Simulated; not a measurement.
Input file:

```yaml
crystal:
  periodic: [false, false, false]
  atoms:
    - {symbol: O, position_ang: [0.000000, 0.000000, 0.000000]}
    - {symbol: P, position_ang: [0.000000, 0.000000, 3.720000]}
basis:
  gaussian: {orbitals: 6-31G}
magnetization: {spin_polarized: false, initial_magnetization: 3}
correlation: {method: fic_mrcisd_q, electrons: outside_noble_gas, active_space: {window: {electrons: 5, orbitals: 5}}}
```

```sh
$ dft run in.yaml --threads 1 --pin off --events-out ev --progress --plain --max-ram 2393MiB
```

(1) Roughly how long does this take on 1 thread of Arm Neoverse V1, shared host, and how much host memory?

```
216 factors; integrals over basis functions are off by at most 2.0e-4 eV
mean field evaluation 1: about -11295.5483 eV, gradient 2.9e1 eV
mean field evaluation 2: about -11295.5484 eV, gradient 2.9e1 eV
mean field evaluation 4: about -11296.0368 eV, gradient 2.9e1 eV
mean field evaluation 8: about -11300.6962 eV, gradient 2.1e1 eV
mean field evaluation 16: about -11302.1013 eV, gradient 9.0e-6 eV
mean field evaluation 32: about -11302.1126 eV, gradient 3.5e-3 eV
mean field evaluation 64: about -11302.8960 eV, gradient 8.3e-7 eV
mean field evaluation 96: about -11302.8953 eV, gradient 7.4e-5 eV
mean field evaluation 128: about -11302.9484 eV, gradient 8.6e-2 eV
mean field evaluation 160: about -11302.8935 eV, gradient 2.3e-1 eV
mean field evaluation 192: about -11302.8427 eV, gradient 2.0e-1 eV
mean field evaluation 224: about -11302.8960 eV, gradient 3.6e-3 eV
mean field evaluation 256: about -11302.9348 eV, gradient 1.4e-1 eV
mean field evaluation 288: about -11302.9264 eV, gradient 2.3e-1 eV
mean field evaluation 320: about -11302.8966 eV, gradient 1.3e-1 eV
mean field evaluation 352: about -11302.8953 eV, gradient 1.1e-2 eV
mean field evaluation 384: about -11302.8716 eV, gradient 3.4e-1 eV
mean field evaluation 416: about -11302.9001 eV, gradient 3.6e-3 eV
mean field evaluation 448: about -11302.8857 eV, gradient 7.1e-7 eV
mean field evaluation 480: about -11302.9006 eV, gradient 9.6e-7 eV
mean field -11302.94852855 eV, -415.3756970107 hartree, gradient 1.1e-6 eV, S^2 3.750000; 28 other end points of the search recorded, 0 dependent functions left out
reference -11302.94852855 eV, -415.3756970107 hartree; 13, 10 occupied and 9, 12 virtual orbitals, 216 factors
state -11305.43721615 eV, -415.4671545930 hartree
contracted CI cycle   1: correlation 0.00000000 eV, 0.0000000000 hartree, residual 1.26e1 eV
contracted CI cycle   2: correlation -1.97290827 eV, -0.0725030417 hartree, residual 1.61e0 eV
contracted CI cycle   3: correlation -2.01694148 eV, -0.0741212321 hartree, residual 2.57e-1 eV
contracted CI cycle   4: correlation -2.01824654 eV, -0.0741691924 hartree, residual 5.18e-2 eV
contracted CI cycle   5: correlation -2.01829650 eV, -0.0741710284 hartree, residual 1.87e-2 eV
contracted CI cycle   6: correlation -2.01830470 eV, -0.0741713298 hartree, residual 7.53e-3 eV
contracted CI cycle   7: correlation -2.01830610 eV, -0.0741713811 hartree, residual 4.54e-3 eV
contracted CI cycle   8: correlation -2.01830673 eV, -0.0741714043 hartree, residual 2.32e-3 eV
contracted CI cycle   9: correlation -2.01830689 eV, -0.0741714101 hartree, residual 1.04e-3 eV
state -11305.43721615 eV, -415.4671545930 hartree; corrected -11307.51700244 eV, -415.5435853295 hartree
Total energy: -11307.51700244 eV, -415.5435853295 hartree
```

Natural occupations: 1.0524 1.0084 1.0000 0.9916 0.9476.

## Answers

(1) 2.4 s wall and 0.08 GiB.
